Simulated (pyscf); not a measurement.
hydroxyl (OH•) + •O–Si(OH)(OH)–OH → O atom (O) [triplet] + orthosilicic acid (HO–Si(OH)(OH)–OH) (hydrogen abstraction; triplet surface; H–O broken, H–O formed). Single points on ωB97X-D3(BJ)/def2-SVP structures (PySCF, gas phase). Energies in kcal/mol from the separated reactants.

```json
[
 {"level": "ωB97X-D3(BJ)/def2-TZVP", "barrier": "-2.0", "reaction energy": "-19.4"},
 {"level": "PBE/def2-TZVP", "barrier": "-14.1", "reaction energy": "-13.4"},
 {"level": "r²SCAN/def2-TZVP", "barrier": "-8.9", "reaction energy": "-14.8"},
 {"level": "B3LYP-D3(BJ)/def2-TZVP", "barrier": "?", "reaction energy": "?"},
 {"level": "PBE0-D3(BJ)/def2-TZVP", "barrier": "-5.3", "reaction energy": "-18.7"},
 {"level": "ωB97M-D3(BJ)/def2-TZVP", "barrier": "?", "reaction energy": "-20.4"}
]
```

Q: Some entries are withheld; supply them.

A: 
- B3LYP-D3(BJ)/def2-TZVP, barrier: -5.8
- B3LYP-D3(BJ)/def2-TZVP, reaction energy: -16.9
- ωB97M-D3(BJ)/def2-TZVP, barrier: -1.9

On the reactant side the descent ends in a complex, 7.8 kcal/mol under the separated species and 5.9 kcal/mol under the saddle at ωB97X-D3(BJ)/def2-TZVP. At ωB97X-D3(BJ)/def2-TZVP, B3LYP-D3(BJ), PBE0-D3(BJ), ωB97M-D3(BJ) the saddle lies under the separated reactants, which points to a path from their complex (located at ωB97X-D3(BJ) alone). At PBE, r²SCAN this geometry lies under the reactants; that is no barrier but a single point on another level's saddle, and doesn't show where such a level's own saddle lies, if it has one. At PBE this geometry lies under the separated products too, so these single points show no barrier from the separated species in either direction. OH• + •O–Si(OH)(OH)–OH also meet on a surface of lower spin, which isn't treated here. One saddle was located; it need not be the lowest between these sides. The angle at the transferred H is 137°. Left out: the spin-orbit lowering of OH, O.
